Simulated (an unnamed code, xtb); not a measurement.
One start relaxed at several levels (xtb for GFN2-xTB, else the unnamed code in def2-TZVP; correlated levels with the program's default frozen cores; the unnamed code runs restricted): SiH4, start shape: square planar.

```xyz
5

Si     0.0000     0.0000     0.0000
H     -0.0729     1.0165    -0.9330
H     -1.3120     0.2380     0.3619
H      0.0729    -1.0165     0.9330
H      1.3120    -0.2380    -0.3619
```
Charge 0, spin multiplicity 1.

The start has about D4h symmetry, which a relaxation tends to keep; saddle points are then followed down their imaginary modes, and whether a run stops on one can hang on numerical noise. Bonds are judged by distance (1.2 times the sum of covalent radii, 1.32 for bridging hydrogen, 1.5 where pieces are held stiffly; atoms across a flat four-ring of two O, N, S or halogen bridges, and doubly bridged s-block atoms, are not joined).

```
level             first stationary point  lowering from it (kcal/mol)          final structure  point group  Si–H bonds (Å)  lowest mode (cm⁻¹)  rough cost (core-s, shared machine)
--------  ------------------------------  ---------------------------  -----------------------  -----------  --------------  ------------------  -----------------------------------
GFN2-xTB   first-order saddle, 731i cm⁻¹                         30.0  same bonds, tetrahedral           Td           1.461                 792                                    -
HF        first-order saddle, 2034i cm⁻¹                         91.4  same bonds, tetrahedral           Td           1.475                1011                                   10
MP2       first-order saddle, 2292i cm⁻¹                         91.7  same bonds, tetrahedral           Td           1.477                 950                                   20
CCSD(T)                                ?                            ?  same bonds, tetrahedral           Td               ?                   ?                                   70
```

Question: Estimate the withheld CCSD(T) entries.

Answer: 
- CCSD(T), first stationary point: first-order saddle, 2579i cm⁻¹
- CCSD(T), lowering from it (kcal/mol): 91.0
- CCSD(T), Si–H bonds (Å): 1.481
- CCSD(T), lowest mode (cm⁻¹): 930

CCSD(T): The first point is the square-planar saddle. Its imaginary mode lifts two opposite hydrogens above the plane and lowers the other two, towards the tetrahedron; the energy falls steeply along it, as it does with HF and MP2.
